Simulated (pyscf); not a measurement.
**Four-centre exchange: HO–Si(F)(O–SiH₃)–O–SiH₃ + hydrogen fluoride (HF) -> F–Si(F)(O–SiH₃)–O–SiH₃ + water (H₂O)**

Gas phase, singlet surface, charge 0. Bonds broken: Si3–O7, H15–F16. Bonds formed: Si3–F16, O7–H15. Single points on ωB97X-D3(BJ)/def2-SVP structures (PySCF, gas phase).

Transition state (Å):

```xyz
16

Si    -0.5814    -1.4335     1.8967
O     -1.5100    -0.8340     0.6324
Si    -1.2291     0.2354    -0.5559
F     -2.5214     0.0545    -1.5234
O     -1.2339     1.8490    -0.3254
Si    -0.1832     2.9052     0.4480
O     -0.0898    -0.3590    -1.8237
H      0.5350    -2.2653     1.3744
H     -0.0687    -0.3311     2.7510
H     -1.4926    -2.2930     2.6990
H      0.1323     2.4464     1.8251
H      1.0584     3.0795    -0.3543
H     -0.8940     4.2105     0.5153
H     -0.1635    -0.0289    -2.7295
H      0.7250    -0.0753    -1.1441
F      0.7094     0.2908     0.0861
```

One imaginary mode, 560i cm⁻¹; descent along it reached the two sides named, in the forms told below.

```tsv
bond	change	reactant side (Å)	saddle	product side
Si3–O7	breaks	1.675	1.805	2.8
H15–F16	breaks	0.947	1.284	3.0
Si3–F16	forms	2.9	2.043	1.614
O7–H15	forms	1.683	1.098	0.964
```

Electronic energies relative to the separated reactants (eV):

| level | barrier | reaction energy | reverse barrier |
|---|---|---|---|
| ωB97X-D3(BJ)/def2-TZVP | 0.57 | -0.36 | 0.93 |
| PBE/def2-TZVP | 0.47 | -0.39 | 0.87 |
| r²SCAN/def2-TZVP | 0.45 | -0.40 | 0.86 |
| B3LYP-D3(BJ)/def2-TZVP | 0.60 | -0.41 | 1.02 |
| PBE0-D3(BJ)/def2-TZVP | 0.53 | -0.37 | 0.90 |
| M06-2X/def2-TZVP | 0.55 | -0.37 | 0.92 |
| ωB97M-D3(BJ)/def2-TZVP | 0.56 | -0.39 | 0.95 |
| HF/def2-TZVP | 1.33 | -0.45 | 1.78 |

With ωB97M-D3(BJ)/def2-TZVP energies and thermal terms (ideal gas, 1 atm, RRHO with modes under 100 cm⁻¹ raised to 100, one conformer, R ln 2 for rigid chiral ones), in eV:

```
T (K)   ΔH‡   ΔG‡     ΔH     ΔG
-----  ----  ----  -----  -----
298    0.55  1.09  -0.37  -0.38
600    0.52  1.65  -0.39  -0.38
900    0.53  2.21  -0.41  -0.36
1200   0.54  2.77  -0.43  -0.34
```

On the reactant side the descent ends in a bound adduct, 0.39 eV under the separated species and 0.96 eV under the saddle at ωB97X-D3(BJ)/def2-TZVP. One saddle was located; it need not be the lowest between these sides. The separated product F–Si(F)(O–SiH₃)–O–SiH₃ kept two soft imaginary modes (27i and 23i cm⁻¹), so its structure is not a strict minimum and the reaction's ΔH and ΔG are approximate.
